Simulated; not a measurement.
# Cohesive energy of rock-salt YN at several levels of theory

No measured value is used here.

| level (code) | value (eV/atom) | cell (Å³/atom) |
|---|---|---|
| LDA | … | 14.00 |
| PBE | 6.43 | 14.76 |
| PBEsol | … | 14.32 |
| r²SCAN | 6.41 | 14.67 |
| HSE06 | 6.26 | 14.54 |
| PBE0 | 6.26 | 14.55 |
| Hartree–Fock | 4.15 | 15.27 |

**Question.** What belongs in the gaps?

**Answer.** 
- LDA, value (eV/atom): 7.43
- PBEsol, value (eV/atom): 6.87

HSE06, PBE0, Hartree–Fock: the free atom's electronic state is in doubt. Each level is taken at its own relaxed cell. Cutoffs and k meshes differ between the levels. The program's density-functional and Hartree–Fock values are scalar-relativistic unless marked +SOC, with PAW data made under PBE.
